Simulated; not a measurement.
Two isomers of C4H6F2: A = `C[C@@]1(F)C[C@H]1F`, B = `C/C=C/C(F)F`.

Program: an electronic-structure code. Geometries: PBE0-D4/def2-TZVP. ΔE: electronic, gas phase. CCSD(T)/CBS is the MP2 limit (def2-TZVPP, def2-QZVPP) plus CCSD(T) − MP2 in def2-TZVPP, frozen cores. DFT in def2-TZVPP. B3LYP here is the variant with VWN-RPA as its local correlation; programs differ in this. Each species was taken in one conformer, which may not be the lowest.

Problem. Which isomer does CCSD(T)/CBS put lower? Give the gap. (Estimate.)

Solution. The program gave: B, by 15.6 kcal/mol.

Problem. Give E(B) − E(A) in kcal/mol with r2SCAN-D4, CCSD(T)/def2-TZVPP, HF/def2-TZVPP, PBE-D4, B3LYP, B2PLYP, MP2/def2-TZVPP. (An estimate is asked.)

Solution. The program gave: r2SCAN-D4 -13.5, CCSD(T)/def2-TZVPP -15.8, HF/def2-TZVPP -19.0, PBE-D4 -12.8, B3LYP -16.9, B2PLYP -16.4, MP2/def2-TZVPP -14.2. None reverses the order clearly.

Largest T1 diagnostic: 0.011.

From PBE to PBE0 (25 % exact exchange), in def2-TZVPP and without D4, E(B) − E(A) moves by +1.1 kcal/mol. In def2-TZVPP, CCSD(T) changes the Hartree–Fock value by +3.2 kcal/mol (the triples alone add −0.2 kcal/mol) and MP2 changes it by +4.8 kcal/mol.

Wall times of runs on species here (12 atoms): PBE-D4/def2-TZVPP single point (2 runs), 2.7 to 2.8 s each; CCSD(T)/def2-TZVPP single point (2 runs), 5.3 min each. They ran on 4 threads of Arm Neoverse V1. The hosts were shared, so the times are rough. The program was a development build.
